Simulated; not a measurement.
C2H2FN can be A, `FC1C=N1`, or B, `N=C=CF`.

Computed with an electronic-structure code on PBE0-D4/def2-TZVP structures; ΔE is electronic, products minus reactants. CCSD(T)/CBS adds triple-zeta CCSD(T) − MP2 to the extrapolated MP2 energy (def2 sets, frozen cores). Functionals use def2-TZVPP. Each species was taken in one conformer, which may not be the lowest.

A:

Z-matrix (Å, degrees):
```
C
C 1 1.419
N 1 1.468 2 51.7
F 1 1.361 2 119.3 3 101.6
H 1 1.084 2 126.3 3 -102.2
H 2 1.082 1 154.7 3 -175.0
```

B:

```xyz
6

N    -0.460   -0.726    1.360
C    -0.088   -0.142    0.355
C     0.387    0.577   -0.631
F    -0.395    1.431   -1.314
H    -0.855   -1.654    1.197
H     1.412    0.513   -0.966
```

**Question.** Which is lower in electronic energy at CCSD(T)/CBS, and by how much? (Best estimate.)

**Answer.** Computed: B, by 2.6 kcal/mol.

**Question.** Give E(B) − E(A) in kcal/mol with ωB97M-V, HF/def2-TZVPP, PBE-D4, CCSD/def2-TZVPP, MP2/def2-TZVPP, CCSD(T)/def2-SVP, BLYP-D4. (An estimate is asked.)

**Answer.** Computed: ωB97M-V -3.1, HF/def2-TZVPP -4.2, PBE-D4 -5.6, CCSD/def2-TZVPP -2.7, MP2/def2-TZVPP -0.1, CCSD(T)/def2-SVP -1.0, BLYP-D4 -10.0. None reverses the order clearly.

**Question.** Does the order hold for the free energy at 298.15 K (harmonic terms from PBE0-D4)? (Estimate.)

**Answer.** Computed: Yes: G(B) − G(A) = -3.3 kcal/mol, for one conformer each.

Largest T1 diagnostic: 0.014.

From BLYP to BHLYP (50 % exact exchange), in def2-TZVPP and without D4, E(B) − E(A) moves by +4.7 kcal/mol. At CCSD(T), def2-SVP lies +1.6 kcal/mol from the extrapolated value and def2-TZVPP −0.2 kcal/mol.

Wall-clock times of runs on species here (6 atoms): BLYP-D4/def2-TZVPP single point (2 runs), 0.85 to 1.2 s each; PBE-D4/def2-TZVPP single point (2 runs), 1.1 to 1.4 s each; wB97M-V/def2-TZVPP single point (2 runs), 3.5 to 6 s each; PBE0-D4/def2-TZVP vibrational analysis (2 runs), 27 to 44 s each. They ran on 2 threads of Arm Neoverse V1 or Intel Xeon 6975P-C. The hosts were shared, and the program was a development build.
